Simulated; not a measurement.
C₄H₇Cl (`CC(C)=CCl`), relaxed with RKS PBE0-D4/def2-TZVP from a PBE-D4/def2-SVP geometry. The force threshold is 0.005 eV/Å; the program also tests the step.

The species carries charge 0 and has multiplicity 1.

Start:

```xyz
12

C     0.633    0.864    0.906
C    -0.040   -0.159    0.037
C    -0.415    0.274   -1.356
C    -0.319   -1.419    0.435
Cl    0.053   -2.067    2.010
H    -0.017    1.758    1.032
H     0.874    0.462    1.907
H     1.572    1.224    0.432
H    -1.109    1.142   -1.327
H    -0.901   -0.536   -1.934
H     0.483    0.610   -1.920
H    -0.814   -2.152   -0.221
```

| step | energy (eV) | largest force (eV/Å) | largest move (Å) |
| --- | --- | --- | --- |
| 1 | -16777.3171 | 0.641 | 0.000 |
| 2 | -16777.3709 | 0.171 | 0.027 |
| 3 | -16777.3754 | 0.046 | 0.010 |
| 4 | -16777.3755 | 0.022 | 0.005 |
| 5 | -16777.3755 | 0.007 | 0.003 |
| 6 | -16777.3755 | 0.016 | 0.001 |
| 7 | -16777.3755 | 0.001 | 0.001 |

End:

```xyz
12

C     0.627    0.858    0.898
C    -0.040   -0.162    0.041
C    -0.411    0.272   -1.342
C    -0.315   -1.403    0.426
Cl    0.048   -2.054    1.983
H    -0.018    1.736    1.014
H     0.868    0.472    1.887
H     1.550    1.207    0.425
H    -1.093    1.127   -1.307
H    -0.893   -0.527   -1.907
H     0.477    0.597   -1.895
H    -0.800   -2.121   -0.222
```

It took 23 s on 4 threads of an Arm Neoverse V2 on a shared host, with 0.51 GiB of host memory at the peak.
